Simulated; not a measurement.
Program: an electronic-structure code.

input.yaml

```yaml
crystal:
  periodic: [false, false, false]
  atoms:
    - { symbol: B, position_ang: [0.0, 0.0, 0.0] }
    - { symbol: F, position_ang: [0.0, 0.0, 1.57] }
    - { symbol: H, position_ang: [1.0305, 0.0, -0.595] }
    - { symbol: O, position_ang: [-1.2211, 0.0, -0.705] }
    - { symbol: H, position_ang: [-1.7308, -0.8467, -0.4965] }
    - { symbol: H, position_ang: [0.0, 0.0, 2.79] }
magnetization:
  spin_polarized: true
  initial_magnetization: 1
basis:
  gaussian: { orbitals: def2-SVP }
hamiltonian:
  xc: pbe0
neb:
  order_check: false
  images: 0
  f_tol: 0.03
  max_iterations: 8
  final_atoms:
    - { symbol: B, position_ang: [0.0, 0.0, 0.0] }
    - { symbol: F, position_ang: [0.0, 0.0, 1.57] }
    - { symbol: H, position_ang: [1.0305, 0.0, -0.595] }
    - { symbol: O, position_ang: [-1.2211, 0.0, -0.705] }
    - { symbol: H, position_ang: [-1.7308, -0.8467, -0.4965] }
    - { symbol: H, position_ang: [0.0, 0.0, 2.79] }
  initial_path:
    images:
      - { positions_ang: [[0.0, 0.0, 0.0], [0.0, 0.0, 1.57], [1.0305, 0.0, -0.595], [-1.2211, 0.0, -0.705], [-1.7308, -0.8467, -0.4965], [0.0, 0.0, 2.79]] }
      - { positions_ang: [[0.0, 0.0, 0.0], [0.0, 0.0, 1.57], [1.0305, 0.0, -0.595], [-1.2211, 0.0, -0.705], [-1.7308, -0.8467, -0.4965], [0.0, 0.0, 2.79]] }
      - { positions_ang: [[0.0, 0.0, 0.0], [0.0, 0.0, 1.57], [1.0305, 0.0, -0.595], [-1.2211, 0.0, -0.705], [-1.7308, -0.8467, -0.4965], [0.0, 0.0, 2.79]] }
      - { positions_ang: [[0.0, 0.0, 0.0], [0.0, 0.0, 1.57], [1.0305, 0.0, -0.595], [-1.2211, 0.0, -0.705], [-1.7308, -0.8467, -0.4965], [0.0, 0.0, 2.79]] }
      - { positions_ang: [[0.0, 0.0, 0.0], [0.0, 0.0, 1.57], [1.0305, 0.0, -0.595], [-1.2211, 0.0, -0.705], [-1.7308, -0.8467, -0.4965], [0.0, 0.0, 2.79]] }
      - { positions_ang: [[0.0, 0.0, 0.0], [0.0, 0.0, 1.57], [1.0305, 0.0, -0.595], [-1.2211, 0.0, -0.705], [-1.7308, -0.8467, -0.4965], [0.0, 0.0, 2.79]] }
      - { positions_ang: [[0.0, 0.0, 0.0], [0.0, 0.0, 1.57], [1.0305, 0.0, -0.595], [-1.2211, 0.0, -0.705], [-1.7308, -0.8467, -0.4965], [0.0, 0.0, 2.79]] }
```

Run as:

```bash
$ dft run input.yaml --threads 2 --pin off --max-ram 3072MiB --backend cpu --events-out ev --progress --plain --runs-dir out
```

Q: What happens when this is run?

A: The input was rejected before any iteration.

```
Error: 3 input errors — fix all and re-run
  1. invalid value for `neb.images`: must be ≥ 1; got 0
  2. invalid value for `neb.initial_path`: its number of entries is 7 where neb.images is 0 — a listed band holds both endpoints and every movable image in path order, neb.images + 2 = 2 entries, and is never re-spaced: set neb.images to 5, or list 2 entries
  3. invalid value for `neb.final_atoms`: is identical to crystal.atoms — the two endpoints must differ for a path to exist
```

The PBE0/def2-SVP path search behind this (6 atoms in its input) lasted 0.03 s of wall time on 2 threads of Arm Neoverse V1. The host was shared, and the program was a development build.
